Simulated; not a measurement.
Species: N-ethylethanamine, C$_{4}$H$_{11}$N, net charge 0, singlet state. 
Geometry from a B3LYP-D3(BJ)/def2-TZVP optimisation:
```xyz
16

C      2.3098    -0.6012     0.0574
C      0.9932     0.0739     0.4066
N      0.0178    -0.1038    -0.6615
C     -1.2347     0.6212    -0.4708
C     -2.1291    -0.0310     0.5766
H      2.1573    -1.6654    -0.1279
H      2.7497    -0.1614    -0.8418
H      3.0315    -0.4887     0.8680
H      1.1695     1.1411     0.6297
H      0.5908    -0.3693     1.3204
H      0.4378     0.1764    -1.5399
H     -1.0615     1.6753    -0.1927
H     -1.7573     0.6288    -1.4300
H     -1.6721    -0.0099     1.5671
H     -2.3217    -1.0723     0.3142
H     -3.0833     0.4952     0.6442
```


Property: enthalpy of formation at 298 K (from the atomisation energy, B3LYP-D3(BJ)/def2-TZVP harmonic zero-point and thermal terms from the program, and the atoms' enthalpies of formation in the G2/97 table; no spin-orbit terms, and no core term in the frozen-core levels), in kcal/mol. Valence correlation only, unless marked. Open shells are spin-unrestricted. No spin-orbit coupling. Non-relativistic. The coupled-cluster limit lacks core correlation, which all-electron functionals hold. Basis-set limits of correlation are two-point, X^-3; Hartree-Fock from the larger set.

Measured: -17.3 kcal/mol (CRC Handbook, as tabulated in the package chemicals); it holds spin-orbit and relativistic effects, and any other conformers, which these rows lack, and core correlation, which the frozen-core levels lack. This is an older compilation, not checked against later work.

| level | program | enthalpy of formation at 298 K (kcal/mol) | error against measurement |
|---|---|---|---|
| HF/aug-cc-pVTZ | unnamed code | 361.5 | 378.8 |
| BLYP/def2-TZVPD | unnamed code | 2.4 | 19.7 |
| r2SCAN-D4/def2-TZVPD | unnamed code + dftd4 | -13.4 | 3.9 |
| PBE0/def2-SVP | unnamed code | -29.8 | -12.5 |
| PBE0-D3(BJ)/def2-TZVP | unnamed code + dftd3 | -22.7 | -5.4 |
| PBE0/def2-TZVPD | unnamed code | -17.5 | -0.2 |
| BHLYP-D3(BJ)/def2-TZVPD | unnamed code + dftd3 | 14.4 | 31.7 |
| MP2/STO-3G | unnamed code | -21.5 | -4.2 |
| MP2/6-31G* | unnamed code | 108.1 | 125.4 |
| SCS-MP2/aug-cc-pVDZ | unnamed code | 67.0 | 84.3 |
| SCS-MP2/aug-cc-pVTZ | unnamed code | -0.6 | 16.7 |
| SCS-MP2/cc-pVTZ | unnamed code | 6.7 | 24.0 |
| CCSD(T)/STO-3G | unnamed code | -48.6 | -31.3 |
| CCSD(T)/cc-pVQZ | unnamed code | -1.2 | 16.1 |
| CCSD(T)/CBS(cc-pVTZ,cc-pVQZ) | unnamed code | -13.9 | 3.4 |

Nearest to the measured value here: PBE0/def2-TZVPD; farthest: HF/aug-cc-pVTZ.
